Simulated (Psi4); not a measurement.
# A workflow on SiPH3Cl (SMILES [PH][SiH2]Cl)

Wanted: a structure relaxation (USVWN-RPA/STO-3G), then the harmonic vibrations of SiPH3Cl. 

The calculation is run with Psi4 1.11.

### Step 1. The molecule

The species is SiPH3Cl (6 atoms), meant as a doublet with charge 0. As SMILES, `[PH][SiH2]Cl`. The coordinates come from a GFN2-xTB relaxation. This is one conformer, not always the lowest. The run starts from this shape.

Bond lengths: P1–Si2 2.228 Å, Si2–Cl3 2.029 Å, P1–H4 1.392 Å, Si2–H5 1.463 Å, Si2–H6 1.459 Å. Angles: P1–Si2–Cl3 110.6°, P1–Si2–H5 112.8°, P1–Si2–H6 108.5°, Cl3–Si2–H5 106.4°, Cl3–Si2–H6 107.9°, Si2–P1–H4 94.2°, H5–Si2–H6 110.6°.

### Step 2. A geometry optimisation at USVWN-RPA/STO-3G (density fitting) (run 1)

Contents of calc.py:

```python
import psi4

psi4.set_memory('1600 MB')
psi4.set_num_threads(1)
psi4.set_output_file('psi4.out', False)

m = psi4.geometry("""
0 2
P     -1.339730    -1.164950    -0.165130
Si     0.470670     0.053950     0.283950
Cl    -0.004750     2.023370     0.399910
H     -1.621900    -0.494180    -1.352200
H      1.500480    -0.061210    -0.748210
H      0.995240    -0.356970     1.581680
symmetry c1
""")

psi4.set_options({
    'basis': 'STO-3G',
    'reference': 'uks',
    'geom_maxiter': 60,
})

energy_value = psi4.optimize('svwn')
print(f'total energy {energy_value:.8f} hartree = {energy_value * 27.211386:.5f} eV')
m.save_xyz_file('final.xyz', False)
for k, v in sorted(psi4.core.scalar_variables().items()):
    print(f'{k:45s} {v:18.10f}')
```

Run with:

```sh
python calc.py
```

psi4.out:

```text
Psi4 1.11 release

gradient() will perform analytic gradient computation.

   => Loading Basis Set <=

    Name: STO-3G
    Role: ORBITAL
    Keyword: BASIS

         ---------------------------------------------------------
                                   SCF
                              UKS Reference
                        1 Threads,   1525 MiB Core
         ---------------------------------------------------------

  ==> Geometry <==

    Molecular point group: c1
    Full point group: C1

    Geometry (in Angstrom), charge = 0, multiplicity = 2:

       Center              X                  Y                   Z               Mass
    ------------   -----------------  -----------------  -----------------  -----------------
         P           -1.054882018358    -1.528688417607    -0.333176718450    30.973761998420
         SI           0.755517981642    -0.309788417607     0.115903281550    27.976926534650
         CL           0.280097981642     1.659631582393     0.231863281550    34.968852682000
         H           -1.337052018358    -0.857918417607    -1.520246718450     1.007825032230
         H            1.785327981642    -0.424948417607    -0.916256718450     1.007825032230
         H            1.280087981642    -0.720708417607     1.413633281550     1.007825032230

  Running in c1 symmetry.

  Rotational constants: A =      0.42566  B =      0.08097  C =      0.07044 [cm^-1]
  Rotational constants: A =  12760.89513  B =   2427.52861  C =   2111.63598 [MHz]
  Nuclear repulsion =  183.698200664115490

  Charge       = 0
  Multiplicity = 2
  Electrons    = 49
  Nalpha       = 25
  Nbeta        = 24

  ==> Algorithm <==

  SCF Algorithm Type is DF.
  DIIS enabled.
  MOM disabled.
  Fractional occupation disabled.
  Guess Type is SAD.
  Energy threshold   = 1.00e-08
  Density threshold  = 1.00e-08
  Integral threshold = 1.00e-12

  ==> Primary Basis <==

  Basis Set: STO-3G
    Blend: STO-3G
    Number of shells: 18
    Number of basis functions: 30
    Number of Cartesian functions: 30
    Spherical Harmonics?: true
    Max angular momentum: 1

  ==> DFT Potential <==

   => LibXC <=

    Version 7.1.2

   => Composite Functional: SVWN <=

    Slater exchange
    Vosko, Wilk & Nusair (VWN5_RPA)

    Deriv               =              1
    GGA                 =          FALSE
    Meta                =          FALSE

    Exchange Hybrid     =          FALSE
    MP2 Hybrid          =          FALSE

   => Exchange Functionals <=

    1.0000         XC_LDA_X

   => Correlation Functionals <=

    1.0000   XC_LDA_C_VWN_RPA

   => LibXC Density Thresholds  <==

    XC_LDA_C_VWN_RPA:  1.00E-15
    XC_LDA_X:  1.00E-15

   => Molecular Quadrature <=

    Radial Scheme          =       TREUTLER
    Pruning Scheme         =           NONE
    Nuclear Scheme         =       TREUTLER

    Blocking Scheme        =         OCTREE
    BS radius alpha        =              1
    Pruning alpha          =              1
    Radial Points          =             75
    Spherical Points       =            302
    Total Points           =         125760
    Total Blocks           =           1018
    Max Points             =            256
    Max Functions          =             28
    Weights Tolerance      =       1.00E-15

   => Loading Basis Set <=

    Name: (STO-3G AUX)
    Role: JKFIT
    Keyword: DF_BASIS_SCF

  ==> Integral Setup <==

  DFHelper Memory: AOs need 0.004 GiB; user supplied 1.099 GiB.
  SCF_SUBTYPE=INCORE selected. In-core MEM_DF algorithm will be used.
  Using in-core AOs.

  ==> MemDFJK: Density-Fitted J/K Matrices <==

    J tasked:                   Yes
    K tasked:                    No
    wK tasked:                   No
    Memory [MiB]:              1125
    Algorithm:                 Core
    Schwarz Cutoff:           1E-12
    Mask sparsity (%):       8.4444
    Fitting Condition:        1E-10

   => Auxiliary Basis Set <=

  Basis Set: (STO-3G AUX)
    Blend: DEF2-UNIVERSAL-JKFIT
    Number of shells: 132
    Number of basis functions: 438
    Number of Cartesian functions: 525
    Spherical Harmonics?: true
    Max angular momentum: 4

  Cached 100.0% of DFT collocation blocks in 0.018 [GiB].

  Minimum eigenvalue in the overlap matrix is 2.9415777685E-01.
  Reciprocal condition number of the overlap matrix is 1.5262986272E-01.
    Using symmetric orthogonalization.

  ==> Pre-Iterations <==

  SCF Guess: Superposition of Atomic Densities via on-the-fly atomic UHF (no occupation information).

   -------------------------
    Irrep   Nso     Nmo
   -------------------------
     A         30      30
   -------------------------
    Total      30      30
   -------------------------

  ==> Iterations <==

                           Total Energy        Delta E     RMS |[F,P]|

   @DF-UKS iter SAD: -1076.48214172260532   -1.07648e+03   0.00000e+00
   @DF-UKS iter   1: -1077.51409769485713   -1.03196e+00   8.57309e-03 ADIIS/DIIS
   @DF-UKS iter   2: -1077.49577309269603    1.83246e-02   1.00041e-02 ADIIS/DIIS
   @DF-UKS iter   3: -1077.57223601735905   -7.64629e-02   6.51825e-04 ADIIS/DIIS
   @DF-UKS iter   4: -1077.57258642751276   -3.50410e-04   2.82558e-04 ADIIS/DIIS
   @DF-UKS iter   5: -1077.57266472241645   -7.82949e-05   4.71734e-05 DIIS
   @DF-UKS iter   6: -1077.57266695321846   -2.23080e-06   6.53361e-06 DIIS
   @DF-UKS iter   7: -1077.57266700676792   -5.35495e-08   8.73343e-07 DIIS
   @DF-UKS iter   8: -1077.57266700793434   -1.16643e-09   1.59104e-07 DIIS
   @DF-UKS iter   9: -1077.57266700796299   -2.86491e-11   4.20043e-08 DIIS
   @DF-UKS iter  10: -1077.57266700796504   -2.04636e-12   6.00427e-09 DIIS
  Energy and wave function converged.

[... 9 lines left out ...]
   @S^2 Observed:                7.512482847E-01
[... 33 lines left out ...]
    Final Occupation by Irrep:
[... 11 lines left out ...]
    One-Electron Energy =               -1866.1181345990248701
[... 2 lines left out ...]
    Empirical Dispersion Energy =           0.0000000000000000
[... 25 lines left out ...]
 Dipole X            :         -2.2074348            2.3509159            0.1434811
[... 76 lines left out ...]
    Weights Tolerance      =       1.00E-15
[... 56 lines left out ...]
	   Step    Total Energy     Delta E     Max Force     RMS Force      Max Disp      RMS Disp   ~
[... 136 lines left out ...]
                           Total Energy        Delta E     RMS |[F,P]|
[... 3 lines left out ...]
   @DF-UKS iter   2: -1077.57632068403427   -2.67284e-05   5.60949e-04 ADIIS/DIIS
[... 2 lines left out ...]
   @DF-UKS iter   5: -1077.57660432484840   -3.53605e-07   3.30493e-06 DIIS
[... 2 lines left out ...]
   @DF-UKS iter   8: -1077.57660433439855   -3.18323e-12   1.88264e-08 DIIS
[... 10 lines left out ...]
   @Spin Contamination Metric:   1.263845060E-03
[... 2 lines left out ...]
   @S   Expected:                5.000000000E-01
[... 9 lines left out ...]
  @DF-UKS Final Energy: -1077.57660433439878
[... 5 lines left out ...]
    Two-Electron Energy =                 673.7186359561555946
[... 2 lines left out ...]
    VV10 Nonlocal Energy =                  0.0000000000000000
[... 25 lines left out ...]
 Dipole Y            :          0.9648709           -1.9736594           -1.0087885
[... 94 lines left out ...]
	                                 ==> Convergence Check <==
[... 8 lines left out ...]
	  Convergence Criteria     1.00e-06 *    3.00e-04 *             o    1.20e-03 *             o
[... 94 lines left out ...]
   @DF-UKS iter   0: -1077.57712808821134   -1.07758e+03   1.33440e-03
[... 2 lines left out ...]
   @DF-UKS iter   3: -1077.57693048546184   -2.04869e-05   3.50146e-05 DIIS
[... 2 lines left out ...]
   @DF-UKS iter   6: -1077.57693157330323   -9.42691e-10   3.41805e-07 DIIS
[... 2 lines left out ...]
   @DF-UKS iter   9: -1077.57693157341737   -4.54747e-13   2.62232e-09 DIIS
[... 10 lines left out ...]
   @S^2 Expected:                7.500000000E-01
[... 2 lines left out ...]
   @S   Observed:                5.000000000E-01
[... 12 lines left out ...]
    Nuclear Repulsion Energy =            181.3253805093273456
[... 2 lines left out ...]
    DFT Exchange-Correlation Energy =     -70.5724921671206999
[... 2 lines left out ...]
    Total Energy =                      -1077.5769315734173688
[... 25 lines left out ...]
 Dipole Z            :          0.5500961           -0.8119138           -0.2618176
[... 95 lines left out ...]
	Measures of convergence in internal coordinates in au.
[... 79 lines left out ...]
    Weights Tolerance      =       1.00E-15
[... 22 lines left out ...]
   @DF-UKS iter   1: -1077.57693665666579    4.93692e-05   3.50702e-05 DIIS
[... 2 lines left out ...]
   @DF-UKS iter   4: -1077.57693870641333   -1.40280e-08   9.30005e-07 DIIS
[... 2 lines left out ...]
   @DF-UKS iter   7: -1077.57693870746812   -7.04858e-12   1.03138e-08 DIIS
[... 10 lines left out ...]
   @Spin Contamination Metric:   1.243505169E-03
[... 2 lines left out ...]
   @S   Expected:                5.000000000E-01
[... 9 lines left out ...]
  @DF-UKS Final Energy: -1077.57693870746789
[... 5 lines left out ...]
    Two-Electron Energy =                 673.1657850138502681
[... 2 lines left out ...]
    VV10 Nonlocal Energy =                  0.0000000000000000
[... 25 lines left out ...]
 Dipole Y            :          0.8519563           -1.9000387           -1.0480824
[... 94 lines left out ...]
	                                 ==> Convergence Check <==
[... 8 lines left out ...]
	  Convergence Criteria     1.00e-06 *    3.00e-04 *             o    1.20e-03 *             o
[... 94 lines left out ...]
   @DF-UKS iter   0: -1077.57687708808362   -1.07758e+03   4.20952e-05
[... 2 lines left out ...]
   @DF-UKS iter   3: -1077.57693953109879   -1.83998e-08   9.71432e-07 DIIS
[... 2 lines left out ...]
   @DF-UKS iter   6: -1077.57693953188777   -1.81899e-12   7.34960e-09 DIIS
[... 10 lines left out ...]
   @S^2 Expected:                7.500000000E-01
[... 2 lines left out ...]
   @S   Observed:                5.000000000E-01
[... 42 lines left out ...]
    Nuclear Repulsion Energy =            181.2869124728674706
[... 2 lines left out ...]
    DFT Exchange-Correlation Energy =     -70.5725472747532194
    Empirical Dispersion Energy =           0.0000000000000000
    VV10 Nonlocal Energy =                  0.0000000000000000
    Total Energy =                      -1077.5769395318877741

  UHF NO Occupations:
  HONO-2 :   23  A 1.9997613
  HONO-1 :   24  A 1.9996431
  HONO-0 :   25  A 1.0000000
  LUNO+0 :   26  A 0.0003569
  LUNO+1 :   27  A 0.0002387
  LUNO+2 :   28  A 0.0000183
  LUNO+3 :   29  A 0.0000083

Computation Completed

Properties will be evaluated at   0.000000,   0.000000,   0.000000 [a0]

Properties computed using the SCF density matrix

 Multipole Moments:

 ------------------------------------------------------------------------------------
     Multipole            Electronic (a.u.)      Nuclear  (a.u.)        Total (a.u.)
 ------------------------------------------------------------------------------------

 L = 1.  Multiply by 2.5417464519 to convert [e a0] to [Debye]
 Dipole X            :         -2.3210198            2.3965431            0.0755234
 Dipole Y            :          0.8518775           -1.9001703           -1.0482928
 Dipole Z            :          0.5325369           -0.7887509           -0.2562140
 Magnitude           :                                                    1.0817888

 ------------------------------------------------------------------------------------

	total time  =          1 seconds =       0.02 minutes

         ------------------------------------------------------------
                                   SCF GRAD
         ------------------------------------------------------------

  ==> Geometry <==

    Molecular point group: c1
    Full point group: C1

    Geometry (in Angstrom), charge = 0, multiplicity = 2:

       Center              X                  Y                   Z               Mass
    ------------   -----------------  -----------------  -----------------  -----------------
         P           -1.026206016736    -1.566168751690    -0.338421404253    30.973761998420
         SI           0.736278979114    -0.340737478493     0.126178533642    27.976926534650
         CL           0.268198497947     1.714095269035     0.226343889364    34.968852682000
         H           -1.302545982341    -0.765901841826    -1.484271357499     1.007825032230
         H            1.779504584315    -0.440471868167    -0.885491944036     1.007825032230
         H            1.317047494295    -0.675916685188     1.414349785026     1.007825032230

  Nuclear repulsion =  181.286912472867471

   => Molecular Quadrature <=

    Radial Scheme          =       TREUTLER
    Pruning Scheme         =           NONE
    Nuclear Scheme         =       TREUTLER

    Blocking Scheme        =         OCTREE
    BS radius alpha        =              1
    Pruning alpha          =              1
    Radial Points          =             75
    Spherical Points       =            302
    Total Points           =         125764
    Total Blocks           =           1018
    Max Points             =            256
    Max Functions          =             28
    Weights Tolerance      =       1.00E-15

  -Total Gradient:
     Atom            X                  Y                   Z
    ------   -----------------  -----------------  -----------------
       1        0.000021291889    -0.000008469975     0.000049360974
       2       -0.000017663210     0.000019461174    -0.000023091187
       3       -0.000054937656     0.000035426661     0.000059719951
       4       -0.000029558362    -0.000007925984     0.000058982919
       5       -0.000017879548     0.000112939312     0.000028781244
       6       -0.000011786426     0.000012490733     0.000012442325

	total time  =          0 seconds =       0.00 minutes

    			-----------------------------------------

    			 OPTKING 3.0: for geometry optimizations

    			        with contributions from

    			-----------------------------------------

	                            ===> Fragment 1 <==

	 Z (Atomic Numbers)          Masses                          Geom
	      15.000000            30.973762         -1.93924832 -2.95963001 -0.63952377
	      14.000000            27.976927          1.39136562 -0.64390052  0.23844287
	      17.000000            34.968853          0.50682171  3.23917061  0.42772796
	       1.000000             1.007825         -2.46145517 -1.44734472 -2.80486636
	       1.000000             1.007825          3.36277630 -0.83237120 -1.67333726
	       1.000000             1.007825          2.48885906 -1.27729742  2.67273374

	 - Coordinate -           - BOHR/RAD -       - ANG/DEG -
	 R(1,2)           =         4.150472           2.196335
	 R(1,4)           =         2.692288           1.424698
	 R(2,3)           =         3.987040           2.109851
[... 11 lines of this table left out ...]
	 D(4,1,2,6)       =         3.001288         171.961135

	        --- Internal Coordinate Step in ANG or DEG, aJ/ANG or AJ/DEG ---
	-------------------------------------------------------------------------------
	           Coordinate      Previous         Force          Change          New
	           ----------      --------        ------          ------        ------
	               R(1,2)       2.19634        0.00002        0.00005       2.19638
	               R(1,4)       1.42470        0.00012        0.00004       1.42474
	               R(2,3)       2.10985       -0.00009       -0.00001       2.10984
[... 11 lines of this table left out ...]
	           D(4,1,2,6)     171.96113        0.00000        0.08540     172.04653
	-------------------------------------------------------------------------------

	                                 ==> Convergence Check <==

	Measures of convergence in internal coordinates in au.

	Criteria marked as inactive (o), active & met (*), and active & unmet ( ).

	----------------------------------------------------------------------------------------------
	   Step    Total Energy     Delta E     Max Force     RMS Force      Max Disp      RMS Disp
	----------------------------------------------------------------------------------------------
	  Convergence Criteria     1.00e-06 *    3.00e-04 *             o    1.20e-03 *             o
	----------------------------------------------------------------------------------------------
	     5   -1077.57693953   -8.24e-07 *    8.22e-05 *    3.46e-05 o    1.62e-03      7.33e-04 o  ~
	----------------------------------------------------------------------------------------------

Next Geometry in Ang
	Fragment 1 (Ang)

	    P  -1.0266795777  -1.5657295490  -0.3382357224
	   Si   0.7361306061  -0.3407664348   0.1265886408
	   Cl   0.2678430306   1.7140052016   0.2267712561
	    H  -1.3014078293  -0.7660343185  -1.4849268033
	    H   1.7785281824  -0.4409890502  -0.8859363417
	    H   1.3178631444  -0.6755872056   1.4144264726

    Final optimized geometry and variables:
    Molecular point group: c1
    Full point group: C1

    Geometry (in Angstrom), charge = 0, multiplicity = 2:

    P           -1.026206016736    -1.566168751690    -0.338421404253
    SI           0.736278979114    -0.340737478493     0.126178533642
    CL           0.268198497947     1.714095269035     0.226343889364
    H           -1.302545982341    -0.765901841826    -1.484271357499
    H            1.779504584315    -0.440471868167    -0.885491944036
    H            1.317047494295    -0.675916685188     1.414349785026

[set-up sections that repeat, and orbital energies of the middle runs, are left out above]
```

Standard output:

```text
Optimizer: Optimization complete!
total energy -1077.57693953 hartree = -29322.36205 eV
CURRENT ENERGY                                  -1077.5769395319
CURRENT REFERENCE ENERGY                        -1077.5769395319
DD SOLVATION ENERGY                                 0.0000000000
DFT FUNCTIONAL TOTAL ENERGY                     -1077.5769395319
DFT TOTAL ENERGY                                -1077.5769395319
DFT VV10 ENERGY                                     0.0000000000
DFT XC ENERGY                                     -70.5725472748
GRID ELECTRONS ALPHA                               24.9999950612
GRID ELECTRONS BETA                                23.9999964830
GRID ELECTRONS TOTAL                               48.9999915442
NUCLEAR REPULSION ENERGY                          181.2869124729
ONE-ELECTRON ENERGY                             -1861.4501056688
OPTIMIZATION ITERATIONS                             5.0000000000
PCM POLARIZATION ENERGY                             0.0000000000
PE ENERGY                                           0.0000000000
SCF ITERATION ENERGY                            -1077.5769395319
SCF ITERATIONS                                      6.0000000000
SCF TOTAL ENERGY                                -1077.5769395319
TWO-ELECTRON ENERGY                               673.1588009388
XC GRID RADIAL POINTS                              75.0000000000
XC GRID SPHERICAL POINTS                          302.0000000000
XC GRID TOTAL POINTS                           125764.0000000000
```

It took 6.3 s on 1 thread of AMD EPYC 9R45 (Zen 5), shared host; peak memory 0.27 GiB.

Steps, from the record of the run:

```
step  energy from the first frame kept (eV)  largest force (eV/Å)
   0                                 0.0000                2.1847
   1                                -0.1071                0.5828
   2                                -0.1160                0.0510
   3                                -0.1162                0.0171
   4                                -0.1163                0.0061
```

After the run. Bond lengths: P1–Si2 2.196 Å, Si2–Cl3 2.110 Å, P1–H4 1.425 Å, Si2–H5 1.457 Å, Si2–H6 1.452 Å. Angles: P1–Si2–Cl3 112.0°, P1–Si2–H5 112.9°, P1–Si2–H6 112.3°, Cl3–Si2–H5 105.0°, Cl3–Si2–H6 105.7°, Si2–P1–H4 90.7°, H5–Si2–H6 108.3°.

(Continued in part 2 of 2.)
